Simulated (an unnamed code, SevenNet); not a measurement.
**Chalcopyrite ZnSnP2: equilibrium volume per atom by level of theory**

No measured value is used here.

```json
[
 {"level (code)": "SevenNet-l3i5", "value (Å³/atom)": "23.30"},
 {"level (code)": "LDA (unnamed code)", "value (Å³/atom)": "21.69"},
 {"level (code)": "PBE (unnamed code)", "value (Å³/atom)": "23.24"},
 {"level (code)": "rVV10 (unnamed code)", "value (Å³/atom)": "23.51"},
 {"level (code)": "r²SCAN-D4 (unnamed code)", "value (Å³/atom)": "…"}
]
```

Task: Fill in the missing entries.

Result: 
- r²SCAN-D4 (unnamed code), value (Å³/atom): 22.35

SevenNet-l3i5, LDA, PBE, rVV10, r²SCAN-D4: the relaxation could not lower the start's symmetry, so the cell can be a saddle point above a distorted one. Cutoffs differ between the levels. The unnamed code's density-functional and Hartree–Fock values are scalar-relativistic unless marked +SOC, with PAW data made under PBE.

Machine-learned potentials (SevenNet-l3i5) are trained on DFT data: a solid inside that data is no test of them.
